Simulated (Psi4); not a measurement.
# SiNH4O (SMILES N[SiH]O): UMP2/heavy-aug-cc-pVDZ (density fitting, density fitting for correlation)

Aim: the electrostatic solvation energy at fixed shape (C-PCM, cyclohexane) of SiNH4O at UMP2/heavy-aug-cc-pVDZ (density fitting, density fitting for correlation), from 2 runs. 

Program for the calculation: Psi4 1.11.

4 further runs of the same task are left out: 4 that didn't finish.

## Step 1: The structure to begin with

The species is SiNH4O (7 atoms), meant as a doublet with charge 0. As SMILES, `N[SiH]O`. Geometry: relaxed at PBE0-D4/def2-TZVP. This is one conformer, not always the lowest.

Bond lengths: N1–Si2 1.723 Å, Si2–O3 1.649 Å, N1–H4 1.008 Å, N1–H5 1.009 Å, Si2–H6 1.500 Å, O3–H7 0.961 Å. Angles: N1–Si2–O3 109.4°, N1–Si2–H6 104.3°, O3–Si2–H6 112.7°, Si2–N1–H4 120.5°, Si2–N1–H5 118.7°, Si2–O3–H7 115.8°, H4–N1–H5 110.8°.

## Step 2: The energy at UMP2/heavy-aug-cc-pVDZ (density fitting, density fitting for correlation)

input.inp

```
memory 1.6 GB

molecule {
  0 2
  N
  Si 1 r2
  O 2 r3 1 a3
  H 1 r4 2 a4 3 d4
  H 1 r5 4 a5 2 d5
  H 2 r6 3 a6 1 d6
  H 3 r7 2 a7 6 d7

  r2 = 1.722728
  r3 = 1.649459
  a3 = 109.41018
  r4 = 1.008413
  a4 = 120.53013
  d4 = -64.39333
  r5 = 1.008827
  a5 = 110.77865
  d5 = 145.09283
  r6 = 1.500098
  a6 = 112.71261
  d6 = 115.50188
  r7 = 0.961323
  a7 = 115.83471
  d7 = 79.12854
  units angstrom
  symmetry c1
}

set {
  reference   uhf
  scf_type    disk_df
  freeze_core true
  mp2_type    df
}

energy_value, wavefunction = energy('mp2/heavy-aug-cc-pVDZ', return_wfn=True)
```

Run with:

```bash
$ psi4 -n 1 input.inp input.out
```

input.out, shortened:

```text
[...]
  Running in c1 symmetry.
[...]
  Nuclear repulsion =  111.033663723902166
[...]
  Multiplicity = 2
[...]
  Nalpha       = 17
  Nbeta        = 16
[...]
    Number of basis functions: 93
[...]
   @DF-UHF iter   1:  -420.45249431061842   -6.92099e-01   6.47760e-03 DIIS/ADIIS
[...]
   @DF-UHF iter  14:  -420.62018591479165   -2.78533e-12   4.89744e-09 DIIS
[...]
   @S^2 Observed:                7.542729609E-01
[...]
    Orbital Energies [Eh]
    ---------------------
    Alpha Occupied:
       1A    -68.822439     2A    -20.565260     3A    -15.557424
       4A     -6.164549     5A     -4.275175     6A     -4.268754
       7A     -4.267553     8A     -1.345712     9A     -1.152209
      10A     -0.753268    11A     -0.674183    12A     -0.659450
      13A     -0.557652    14A     -0.544946    15A     -0.494425
      16A     -0.454314    17A     -0.313969
    Alpha Virtual:
      18A      0.047244    19A      0.055537    20A      0.067574
      21A      0.074565    22A      0.140889    23A      0.152026
      24A      0.169345    25A      0.172266    26A      0.188669
[...]
  @DF-UHF Final Energy:  -420.62018591479165
   => Energetics <=
    Nuclear Repulsion Energy =            111.0336637239021655
    One-Electron Energy =                -802.0568052580164249
    Two-Electron Energy =                 270.4029556193226540
    Total Energy =                       -420.6201859147916480
  UHF NO Occupations:
  HONO-2 :   15  A 1.9995646
  HONO-1 :   16  A 1.9985054
[...]
 Multipole Moments:
 ------------------------------------------------------------------------------------
     Multipole            Electronic (a.u.)      Nuclear  (a.u.)        Total (a.u.)
 ------------------------------------------------------------------------------------
 L = 1.  Multiply by 2.5417464519 to convert [e a0] to [Debye]
 Dipole X            :          1.1045325           -1.2071784           -0.1026459
 Dipole Y            :         -0.4982810            0.6099995            0.1117185
 Dipole Z            :          1.7376814           -2.5995815           -0.8619001
 Magnitude           :                                                    0.8751508
[...]
```

Wall time 4.5 s (1 thread of Intel Xeon Platinum 8259CL at 2.50GHz (Skylake/Cascade Lake), shared host); peak memory 0.29 GiB.

## Step 3: A single-point energy at UMP2/heavy-aug-cc-pVDZ (density fitting, density fitting for correlation, C-PCM cyclohexane)

h4nosi.inp

```
memory 1600 MB

molecule molecule1 {
  0 2
  N     -0.694900     0.548300    -0.575200
  Si     0.293100     0.159000     0.781300
  O      1.622900    -0.672400     0.270300
  H     -0.355900     1.168100    -1.294800
  H     -1.685800     0.673200    -0.432900
  H     -0.599100    -0.661900     1.664700
  H      1.480900    -1.282400    -0.459000
  symmetry c1
}

set basis heavy-aug-cc-pVDZ
set reference uhf
set scf_type disk_df
set freeze_core true
set mp2_type df
set pcm true

pcm = {
  Units = Angstrom
  Medium {
    SolverType = CPCM
    Solvent = Cyclohexane
  }
  Cavity {
    Type = GePol
    RadiiSet = UFF
    Scaling = False
    Area = 0.5
    Mode = Implicit
  }
}

E, wfn = energy('mp2', return_wfn=True)
```

Run with:

```bash
$ psi4 -n 1 h4nosi.inp h4nosi.out
```

h4nosi.out, shortened:

```text
[...]
  Running in c1 symmetry.
[...]
  Nuclear repulsion =  111.033668793337753
[...]
  Multiplicity = 2
[...]
  Nalpha       = 17
  Nbeta        = 16
[...]
    Number of basis functions: 93
[...]
   @DF-UHF iter   1:  -420.46032639304536   -6.98675e-01   6.43109e-03 ADIIS/DIIS
[...]
   @DF-UHF iter  14:  -420.62499248139295   -3.01270e-12   5.06128e-09 DIIS
[...]
   @S^2 Observed:                7.542536989E-01
[...]
    Orbital Energies [Eh]
    ---------------------
    Alpha Occupied:
       1A    -68.821771     2A    -20.566425     3A    -15.553179
       4A     -6.163754     5A     -4.274381     6A     -4.267994
       7A     -4.266764     8A     -1.347177     9A     -1.147717
      10A     -0.753103    11A     -0.670303    12A     -0.656853
      13A     -0.557951    14A     -0.546468    15A     -0.494252
      16A     -0.451828    17A     -0.313445
    Alpha Virtual:
      18A      0.051445    19A      0.057237    20A      0.068620
      21A      0.073872    22A      0.146355    23A      0.156979
      24A      0.172674    25A      0.173818    26A      0.190339
[...]
  @DF-UHF Final Energy:  -420.62499248139295
   => Energetics <=
    Nuclear Repulsion Energy =            111.0336687933377533
    One-Electron Energy =                -802.0623130654125816
    Two-Electron Energy =                 270.4086941430414299
    PCM Polarization Energy =              -0.0050423523595207
    Total Energy =                       -420.6249924813929510
  UHF NO Occupations:
  HONO-2 :   15  A 1.9995661
[...]
 Multipole Moments:
 ------------------------------------------------------------------------------------
     Multipole            Electronic (a.u.)      Nuclear  (a.u.)        Total (a.u.)
 ------------------------------------------------------------------------------------
 L = 1.  Multiply by 2.5417464519 to convert [e a0] to [Debye]
 Dipole X            :          1.7991093           -2.4866306           -0.6875213
 Dipole Y            :          0.3614795           -0.1750498            0.1864297
 Dipole Z            :          0.8899856           -1.5405283           -0.6505427
 Magnitude           :                                                    0.9647006
[...]
```

It took 14 s on 1 thread of Intel Xeon Platinum 8259CL at 2.50GHz (Skylake/Cascade Lake), shared host; peak memory 0.29 GiB.

## Step 4: Outcome

At UMP2/heavy-aug-cc-pVDZ (density fitting, density fitting for correlation), 7 core orbitals frozen:

| quantity | value |
| --- | --- |
| gas phase: total energy | -421.09024 Eh |
| gas phase: HOMO energy (Hartree–Fock orbitals) (highest over α and β) | -8.54 eV |
| gas phase: LUMO energy (Hartree–Fock orbitals) (lowest over α and β) | 1.16 eV |
| gas phase: correlation energy (7 core orbitals frozen) | -470.1 mEh |
| gas phase: ⟨S²⟩ of the reference determinant | 0.754 |
| C-PCM, cyclohexane: total energy | -421.09468 Eh |
| C-PCM, cyclohexane: HOMO energy (Hartree–Fock orbitals) (highest over α and β) | -8.53 eV |
| C-PCM, cyclohexane: LUMO energy (Hartree–Fock orbitals) (lowest over α and β) | 1.22 eV |
| C-PCM, cyclohexane: correlation energy (7 core orbitals frozen) | -469.7 mEh |
| C-PCM, cyclohexane: solvent term in the energy | -13.2 kJ/mol |
| C-PCM, cyclohexane: ⟨S²⟩ of the reference determinant | 0.754 |
| energy change from gas to solvent at fixed shape | -0.121 eV |

The solvent model (C-PCM, cyclohexane) lowers the energy by 0.12 eV (−2.8 kcal/mol) at the same shape. It holds the electrostatic part alone, without cavity or dispersion terms.
